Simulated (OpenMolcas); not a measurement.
# [PH2]− (phosphanide): a chain of runs

Wanted: a series of 9 runs (HF/6-31G, CASSCF(8,6)/6-31G, CASPT2(8,6)/6-31G, CASPT2[IPEA 0](8,6)/6-31G, SC-NEVPT2(8,6)/6-31G, PC-NEVPT2(8,6)/6-31G, MC-PDFT[tPBE](8,6)/6-31G, MRCI(8,6)/6-31G, and more) of [PH2]− (phosphanide). 

The results are computed with OpenMolcas 26.06.

## 1. The structure to begin with

The species is [PH2]− (3 atoms), meant as a singlet with charge -1. SMILES: `[PH2-]`. The P1–H3 distance was set to 1.681 Å, away from the relaxed value.

Bond lengths: P1–H2 1.345 Å. A long bond or contact: P1–H3 1.681 Å.

## 2. A single-point energy at HF/6-31G (run 1)

Input file struct.xyz:

```xyz
3

P      0.774783    -0.192810     0.408862
H      0.381453     1.090990     0.328942
H     -0.604500    -0.696650    -0.410180
```

Input file step1.input:

```
* H2P Hartree-Fock
>>> EXPORT MOLCAS_PRINT=2

&gateway
  baslib
  $CurrDir
  coord
  struct.xyz
  basis
  6-31G
  group
  NoSym

&seward

&scf
  charge
  -1
  prorbitals
  1 1
```

The basis set 6-31G is read from a file made from the Basis Set Exchange's data (not shown).

Started as:

```bash
$ export MOLCAS_MEM=1860
$ pymolcas step1.input > step1.log
```

Output:

```text
--- Start Module: gateway ---
[...]
--- Stop Module: gateway /rc=_RC_ALL_IS_WELL_ ---
--- Start Module: seward ---
[...]
      Basis functions           17
--- Stop Module: seward /rc=_RC_ALL_IS_WELL_ ---
--- Start Module: scf ---
[...]
       Convergence after  11 Iterations
[...]
::    Total SCF energy                               -341.7929967617
[...]
      Total spin, S                                     0.0000000000
[...]
      Total electronic charge=   18.000000
      Total            charge=   -1.000000
[...]
      Dipole Moment (debye):
      Origin of the operator (angstrom)=    0.7206   -0.1690    0.3814
                   X=  1.1497E-01               Y=  9.4807E-01               Z=  1.6579E-01           Total=  9.6930E-01
      Center of Charge (angstrom)
[...]
--- Stop Module: scf /rc=_RC_ALL_IS_WELL_ ---
[...]
```

Run time: 1.8 s. Hardware: 1 thread of Arm Neoverse V2, shared host; peak memory 0.37 GiB.

## 3. The energy at CASSCF(8,6)/6-31G (run 2)

struct.xyz is that of step 2.

Input file step2.input:

```
* H2P CASSCF

&GATEWAY
 BasLib=$CurrDir
 Coord=struct.xyz
 Basis=6-31G
 Group=NoSym

&SEWARD

&RASSCF
 FileOrb=$CurrDir/step1.ScfOrb
 Spin=1
 Nactel=8 0 0
 Inactive=5
 Ras2=6
 OrbListing=Nothing
 OrbAppear=Compact
```

The basis set 6-31G is read from a file made from the Basis Set Exchange's data (not shown).

Started as:

```bash
$ export MOLCAS_MEM=1860
$ pymolcas step2.input > step2.log
```

Output:

```text
--- Start Module: gateway ---
[...]
--- Stop Module: gateway /rc=_RC_ALL_IS_WELL_ ---
--- Start Module: seward ---
[...]
      Basis functions           17
--- Stop Module: seward /rc=_RC_ALL_IS_WELL_ ---
--- Start Module: rasscf ---
[...]
      Number of active orbitals                  6
[...]
      Spin quantum number                      0.0
[...]
      Active orbitals                            6
[...]
      Number of CSFs                           105
[...]
      Number of root(s) required                 1
[...]
      Convergence after 11 iterations
[...]
      printout of CI-coefficients larger than  0.05 for root  1
      energy=    -341.832712
      conf/sym  111111     Coeff  Weight
             1  222200  -0.98056 0.96150
            34  220202   0.09843 0.00969
            49  202220   0.15547 0.02417
      Natural orbitals and occupation numbers for root  1
      sym 1:   1.996515   1.949123   1.977745   1.998984   0.053763   0.023870
      ************************************************************************************************************************
      *                                                    Final results                                                     *
[...]
::    RASSCF root number  1 Total energy:   -341.83271233
[...]
      Total electronic charge=   18.000000
      Total            charge=   -1.000000
[...]
      Dipole Moment (debye):
      Origin of the operator (angstrom)=    0.7206   -0.1690    0.3814
                   X= -1.0493E-01               Y=  9.4114E-01               Z=  4.3115E-02           Total=  9.4795E-01
      Center of Charge (angstrom)
[...]
--- Stop Module: rasscf /rc=_RC_ALL_IS_WELL_ ---
[...]
```

It took 1.9 s on 1 thread of Arm Neoverse V2, shared host; peak memory 0.37 GiB.

Runs 3 to 6 aren't shown in full; the table further down has their settings and results.

## 4. A single-point energy at MC-PDFT[tPBE](8,6)/6-31G (run 7)

struct.xyz is that of step 3.

Input file step7.input:

```
&GATEWAY
 BasLib=$CurrDir
 Coord=struct.xyz
 Basis=6-31G
 Group=NoSym

&SEWARD

&RASSCF
 FileOrb=$CurrDir/step2.RasOrb
 Spin=1
 Nactel=8 0 0
 Inactive=5
 Ras2=6
 OrbListing=Nothing
 OrbAppear=Compact

&MCPDFT
 KSDFT=T:PBE
```

The basis set 6-31G is read from a file made from the Basis Set Exchange's data (not shown).

Started as:

```bash
$ export MOLCAS_MEM=1860
$ pymolcas step7.input > step7.log
```

Output:

```text
--- Start Module: gateway ---
[...]
--- Stop Module: gateway /rc=_RC_ALL_IS_WELL_ ---
[...]
      Basis functions           17
[...]
--- Start Module: rasscf ---
[...]
      Number of active orbitals                  6
[...]
      Spin quantum number                      0.0
[...]
      Active orbitals                            6
[...]
      Number of CSFs                           105
[...]
      Number of root(s) required                 1
[...]
      Convergence after  4 iterations
[...]
      printout of CI-coefficients larger than  0.05 for root  1
      energy=    -341.832712
      conf/sym  111111     Coeff  Weight
             1  222200  -0.98056 0.96150
            34  220202   0.09843 0.00969
            49  202220   0.15548 0.02417
      Natural orbitals and occupation numbers for root  1
      sym 1:   1.996515   1.949123   1.977745   1.998984   0.053763   0.023870
      ************************************************************************************************************************
      *                                                    Final results                                                     *
[...]
::    RASSCF root number  1 Total energy:   -341.83271234
[...]
      Total electronic charge=   18.000000
      Total            charge=   -1.000000
[...]
      Dipole Moment (debye):
      Origin of the operator (angstrom)=    0.7206   -0.1690    0.3814
                   X= -1.0490E-01               Y=  9.4113E-01               Z=  4.3133E-02           Total=  9.4794E-01
      Center of Charge (angstrom)
[...]
--- Stop Module: rasscf /rc=_RC_ALL_IS_WELL_ ---
--- Start Module: mcpdft ---
[...]
 ###    WARNING: Deprecation warning: KSDF should be replaced                ###
 ###    with FUNC keyword                                                    ###
 ###############################################################################
[...]
::    MCPDFT root number  1 Total energy:   -342.29928674
--- Stop Module: mcpdft /rc=_RC_ALL_IS_WELL_ ---
[...]
```

Wall time 2 s (1 thread of Arm Neoverse V2, shared host); peak memory 0.37 GiB.

Run 8 isn't shown in full; the table further down has it.

## 5. A single-point energy at MRACPF(8,6)/6-31G (run 9)

struct.xyz is that of step 4.

Input file step9.inp:

```
>>> EXPORT MOLCAS_PRINT=2

&GATEWAY
  BasLib
  $CurrDir
  Coord
  struct.xyz
  Basis
  6-31G
  Group
  NoSym

&SEWARD

&RASSCF
  FileOrb
  $CurrDir/step2.RasOrb
  Spin
  1
  Nactel
  8 0 0
  Inactive
  5
  Ras2
  6
  OrbListing
  Nothing
  OrbAppear
  Compact

&MOTRA
  LumOrb
  Frozen
  5

&GUGA
  Electrons
  8
  Spin
  1
  Inactive
  0
  Active
  6
  CIAll
  1

&MRCI
  ACPF
```

The basis set 6-31G is read from a file made from the Basis Set Exchange's data (not shown).

Started as:

```bash
$ export MOLCAS_MEM=1860
$ pymolcas step9.inp > step9.log
```

Output:

```text
--- Start Module: gateway ---
[...]
--- Stop Module: gateway /rc=_RC_ALL_IS_WELL_ ---
[...]
      Basis functions           17
[...]
      Number of active orbitals                  6
[...]
      Spin quantum number                      0.0
[...]
      Active orbitals                            6
[...]
      Number of CSFs                           105
[...]
      Number of root(s) required                 1
[...]
      Convergence after  4 iterations
[...]
      printout of CI-coefficients larger than  0.05 for root  1
      energy=    -341.832712
      conf/sym  111111     Coeff  Weight
             1  222200  -0.98056 0.96150
            34  220202   0.09843 0.00969
            49  202220   0.15548 0.02417
      Natural orbitals and occupation numbers for root  1
      sym 1:   1.996515   1.949123   1.977745   1.998984   0.053763   0.023870
      ************************************************************************************************************************
      *                                                    Final results                                                     *
[...]
::    RASSCF root number  1 Total energy:   -341.83271234
[...]
      Dipole Moment (debye):
      Origin of the operator (angstrom)=    0.7206   -0.1690    0.3814
                   X= -1.0490E-01               Y=  9.4113E-01               Z=  4.3133E-02           Total=  9.4794E-01
      Center of Charge (angstrom)
[...]
      *** WARNING: Default frozen orbitals is overwritten by user input.
      *** Default values:   5
[...]
--- Start Module: guga ---
[...]
--- Stop Module: guga /rc=_RC_ALL_IS_WELL_ ---
--- Start Module: mrci ---
[...]
       USE THE DEFAULT ACPF G-VALUE GFAC=  0.25000000000000000
[...]
    MR ACPF CALCULATION.
[...]
            REFERENCE CI ENERGY:  -341.83271234
[...]
        ACPF CORRELATION ENERGY:    -0.03809112
                    ACPF ENERGY:  -341.87080346
[...]
      Total electronic charge=   18.000000
      Total            charge=   -1.000000
[...]
  ACPF State   1     Total energy:   -341.87080346
[...]
--- Stop Module: mrci /rc=_RC_ALL_IS_WELL_ ---
[...]
```

It took 2 s on 1 thread of Arm Neoverse V2, shared host; peak memory 0.37 GiB.

## 6. Overview of the runs

```tsv
run	level	active rule	inactive	energy (Eh)	wall time
1	HF/6-31G	–	–	-341.792997	1.8 s
2	CASSCF(8,6)/6-31G	full valence	5	-341.832712	1.9 s
3	CASPT2(8,6)/6-31G	full valence	5	-341.863146	1.9 s
4	CASPT2[IPEA 0](8,6)/6-31G	full valence	5	-341.863426	1.9 s
5	SC-NEVPT2(8,6)/6-31G	full valence	5	-341.859711	2 s
6	PC-NEVPT2(8,6)/6-31G	full valence	5	-341.860296	2 s
7	MC-PDFT[tPBE](8,6)/6-31G	full valence	5	-342.299287	2 s
8	MRCI(8,6)/6-31G	full valence	5	-341.870069	2 s
9	MRACPF(8,6)/6-31G	full valence	5	-341.870803	2 s
```

## 7. Results

| quantity | value |
| --- | --- |
| run 9, MRACPF(8,6)/6-31G: total energy | -341.87080 Eh |

What this shows: Below the HF energy at the same shape and in the same basis (6-31G): CASSCF(8,6) -39.7 mEh; CASPT2(8,6) -70.1 mEh; CASPT2[IPEA 0](8,6) -70.4 mEh; SC-NEVPT2(8,6) -66.7 mEh; PC-NEVPT2(8,6) -67.3 mEh; MRCI(8,6) -77.1 mEh. Active-space methods hold only the correlation inside their space unless a perturbation or CI step follows. All runs together took 18 s, the longest 2 s.
